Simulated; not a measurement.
GeO⁺, doublet in cc-pVDZ: errors against UCCSDTQ

Geometry: that of the GeO, triplet, kept fixed.

```xyz
2

Ge    0.0000    0.0000    0.0000
O     0.0000    0.0000    1.8504
```

Basis cc-pVDZ. Correlated methods freeze the noble-gas cores and the filled d shells of p-block atoms, which leaves 9 electrons in 26 orbitals. Prefix R: restricted or restricted open-shell reference; prefix U: unrestricted. Active spaces: valence = (9e, 8o) chosen from the atoms' valence shells. No spin–orbit coupling is included, and no scalar relativity.

Full CI isn't at hand for all of this; UCCSDTQ serves as the reference, and is uncertain by about the last step of the cluster series. The frozen core follows each run's orbitals, which can shift R against U totals by a few meV for light atoms and by up to 0.1 eV past Ca.

- UHF ⟨S²⟩: 0.765
- T1 diagnostic (RCCSD): 0.0354
- largest doubles amplitude (RCCSD): 0.064
- T1 diagnostic (UCCSD): 0.0316

| level | E − E(UCCSDTQ) (meV) | share of correlation (%) | wall time |
| --- | --- | --- | --- |
| UHF | 6252 | 1.74 | – |
| UMP2 | 877 | 86.21 | – |
| UCCSD | 243 | 96.18 | – |
| UCCSD(T) | 53 | 99.17 | 14 s |
| UCCSDT | 19 | 99.70 | – |
| UCCSDT(Q) | -6 | 100.10 | 28 s |

The correlation energy at UCCSDTQ, counted from RHF, is -6.363 eV. That run took 43 s on 2 threads of AMD EPYC 7R13 with a shared H100 80 GB, shared host.

Run but not shown, since their state or frozen core can't be matched to the reference's or they repeat it: RHF, RMP2, RCCSD, RCCSD(T), BCCD(T), RCCSDT, RCCSDT(Q), RCCSDTQ, CASSCF (valence space), NEVPT2 (valence space), NEVPT4(SD) (valence space), MRCISD (valence space), MRCISD+Q (valence space).

Times hold each run's SCF and search for its determinant on a shared host, so for small cases they say little of a method's own cost; they ran on 1 thread of AMD EPYC 7R13.

Natural occupations of CASSCF (valence space) about the gap: 1.997 1.973 1.957 1.956 0.994 0.044 0.041 0.038; effectively unpaired electrons, Σ n²(2−n)², 1.04.
